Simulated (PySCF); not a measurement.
Zinc-blende AlN (metastable phase): MP2 at its full settings (GTH-HF pseudopotentials, extrapolated in basis and k mesh) and at cheaper ones (all electrons, small basis, coarse k mesh), in a cell of 2 atoms.

```csv
level and setting,lattice parameter a (Å),bulk modulus B0 (GPa)
MP2 (PySCF),4.364,203
MP2/6-31G* (Γ point alone) (PySCF),4.420,204
MP2/6-31G* (2×2×2 k mesh) (PySCF),4.410,205
```

Largest shifts from the full settings: lattice constant a +1.28 % (MP2/6-31G* (Γ point alone)). The bulk moduli agree within the uncertainty of the full-settings value (about 3 %), so their differences carry no trend.

Run with cheap settings on purpose, which may leave them unconverged: MP2/6-31G* (2×2×2 k mesh), MP2/6-31G* (Γ point alone).
